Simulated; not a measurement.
Input file for the program: R-PBE/def2-TZVPP on C2H7N (SMILES CNC), a point of a torsion scan.

Input:
```yaml
crystal:
  periodic: [false, false, false]
  atoms:
    - {symbol: C, position_ang: [1.23341265, 0.11740882, 0.09168660]}
    - {symbol: N, position_ang: [-0.03106059, 0.01631698, -0.60799354]}
    - {symbol: C, position_ang: [-1.05472157, -0.67268725, 0.14861081]}
    - {symbol: H, position_ang: [1.80043535, -0.82497598, 0.12647053]}
    - {symbol: H, position_ang: [1.04938302, 0.45735739, 1.10920891]}
    - {symbol: H, position_ang: [1.85126381, 0.85997838, -0.41502663]}
    - {symbol: H, position_ang: [0.10689374, -0.43739217, -1.50565636]}
    - {symbol: H, position_ang: [-0.77773869, -1.69824238, 0.44081912]}
    - {symbol: H, position_ang: [-1.96568666, -0.71507495, -0.44609620]}
    - {symbol: H, position_ang: [-1.25824986, -0.10262857, 1.05543065]}
basis:
  gaussian:
    orbitals: def2-TZVPP
hamiltonian:
  xc: {name: PBE}
scf: {lower_state_search: off}
```

Output:

```
WARN dft: RAYON_NUM_THREADS=1 ignored (pool sized by the plan → 1); use --threads N
Functional definition: PBE
these checks for a lower state are left out or cut short: stability, starts, cluster_reference, orbital_swaps, neighbouring_geometries, increment
integrals: 0.07 GiB planned
928 factors; their error is unknown
mean field: 0.70 GiB planned
mean field evaluation 1: about -3661.6046 eV, gradient 7.4e1 eV
mean field evaluation 2: about -3629.6874 eV, gradient 1.3e2 eV
mean field evaluation 4: about -3674.0426 eV, gradient 1.2e1 eV
mean field evaluation 8: about -3674.3125 eV, gradient 2.7e-1 eV
mean field evaluation 16: about -3674.2879 eV, gradient 3.6e-4 eV
mean field -3674.28788332 eV, -135.0275891901 hartree, gradient 6.2e-7 eV, S^2 0.000000; 0 other end points of the search recorded, 0 dependent functions left out
reference -3674.28792205 eV, -135.0275906134 hartree; 13, 13 occupied and 178, 178 virtual orbitals, 928 factors
Total energy: -3674.28792205 eV, -135.0275906134 hartree
Checks for a lower state left out: stability, starts, cluster_reference, orbital_swaps, neighbouring_geometries, increment
```

The run converged.

Cost: roughly 0.7 core-seconds.
